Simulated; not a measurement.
Input file:

```yaml
crystal:
  periodic: [false, false, false]
  atoms:
    - {symbol: Al, position_ang: [0.000000, 0.000000, 0.000000]}
    - {symbol: O, position_ang: [0.000000, 0.000000, 3.853000]}
basis:
  gaussian: {orbitals: 6-31G}
total_charge: 1
magnetization: {spin_polarized: false, initial_magnetization: 2}
hamiltonian: {pseudopotentials: {relativity: none}}
correlation: {method: fic_mrcisd_q_relaxed, electrons: valence, active_space: {window: {electrons: 6, orbitals: 5}}}
scf: {lower_state_search: off}
```

```sh
$ dft run in.yaml --threads 1 --pin off --events-out ev --progress --plain --max-ram 2393MiB
```

The program prints:

```
these checks for a lower state are left out or cut short: stability, starts, cluster_reference, orbital_swaps, neighbouring_geometries, increment
213 factors; integrals over basis functions are off by at most 3.6e-4 eV
mean field evaluation 1: about -8592.2691 eV, gradient 5.5e1 eV
mean field evaluation 2: about -8592.2837 eV, gradient 5.5e1 eV
mean field evaluation 4: about -8593.5466 eV, gradient 5.0e1 eV
mean field evaluation 8: about -8593.5466 eV, gradient 5.0e1 eV
mean field evaluation 16: about -8610.4926 eV, gradient 1.6e-5 eV
mean field -8610.49263671 eV, -316.4297679977 hartree, gradient 8.4e-6 eV, S^2 2.000000; 0 other end points of the search recorded, 0 dependent functions left out
reference -8610.49263671 eV, -316.4297679977 hartree; 11, 9 occupied and 11, 13 virtual orbitals, 213 factors
state -8610.98441521 eV, -316.4478405242 hartree
contracted CI cycle   1: correlation 0.00000000 eV, 0.0000000000 hartree, residual 1.24e1 eV
contracted CI cycle   2: correlation -2.03259197 eV, -0.0746963772 hartree, residual 2.57e0 eV
contracted CI cycle   3: correlation -2.18910147 eV, -0.0804479951 hartree, residual 7.95e-1 eV
contracted CI cycle   4: correlation -2.20170179 eV, -0.0809110485 hartree, residual 2.46e-1 eV
contracted CI cycle   5: correlation -2.20276078 eV, -0.0809499656 hartree, residual 7.76e-2 eV
contracted CI cycle   6: correlation -2.20286315 eV, -0.0809537275 hartree, residual 2.92e-2 eV
contracted CI cycle   7: correlation -2.20288020 eV, -0.0809543542 hartree, residual 1.41e-2 eV
contracted CI cycle   8: correlation -2.20288466 eV, -0.0809545179 hartree, residual 6.04e-3 eV
contracted CI cycle   9: correlation -2.20288541 eV, -0.0809545455 hartree, residual 2.84e-3 eV
contracted CI cycle  10: correlation -2.20288556 eV, -0.0809545513 hartree, residual 1.14e-3 eV
state -8610.98441521 eV, -316.4478405242 hartree; corrected -8613.30907014 eV, -316.5332700171 hartree
WARN: 1 active orbitals are nearly empty or full. The corrections depend on them more than the energy does, and are more stable in an active space without them
Total energy: -8613.30907014 eV, -316.5332700171 hartree
Checks for a lower state left out: stability, starts, cluster_reference, orbital_swaps, neighbouring_geometries, increment
```

Natural occupations: 2.0000 1.9453 1.0000 1.0000 0.0547.

Ran on 1 thread of Arm Neoverse V1, shared host: 0.69 s wall, 0.15 GiB peak host memory.
